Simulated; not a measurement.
Born–Oppenheimer molecular dynamics of F2H2Si (5 atoms, charge 0, multiplicity 1). It starts at the highest image of a converged band. Of that band: Neighbouring images differ by up to 1.8 eV, so the band resolves the path poorly. A vibrational analysis at the climbing image gives one clearly imaginary mode, 1212i cm⁻¹: a first-order saddle point.

The calculation used RKS B3LYP-D4/def2-SVP.

```json
{
 "ensemble": "NVE (velocity Verlet)",
 "time step": "0.5 fs",
 "steps asked": "200",
 "starting velocities drawn for": "100 K",
 "seed": "10782"
}
```

First frame:

```xyz
5
Properties=species:S:1:pos:R:3
Si 0.199 -0.054 -0.394
F 0.921 0.020 1.424
H 1.612 0.050 0.492
F -0.755 1.267 -0.433
H -0.795 -1.177 -0.252
```

Q: How far do the bonds stretch over the last three quarters of this one trajectory? (Pairs bonded in most of those frames.)

A: 
| bond | mean (Å) | spread (Å) | shortest | longest |
| --- | --- | --- | --- | --- |
| Si1–F2 | 1.691 | 0.155 | 1.45 | 1.88 |
| Si1–H3 | 1.594 | 0.196 | 1.27 | 1.97 |
| Si1–F4 | 1.627 | 0.042 | 1.55 | 1.69 |
| Si1–H5 | 1.557 | 0.107 | 1.34 | 1.76 |

Mean temperature of the second half: 4136 K. The conserved energy stayed within 1.7 meV per atom of its start (net change -0.055 meV per atom), so the integration is sound. The kinetic energy rose, since the run started high on the potential surface and went downhill. A run of 0.1 ps of so small a system gives no equilibrium averages. The orbitals stay closed-shell, which can raise the energy where a bond breaks towards radicals; this wasn't checked here.

Run time: 3.2 min on 1 thread of Arm Neoverse V2 (shared host), peak memory 0.099 GiB.
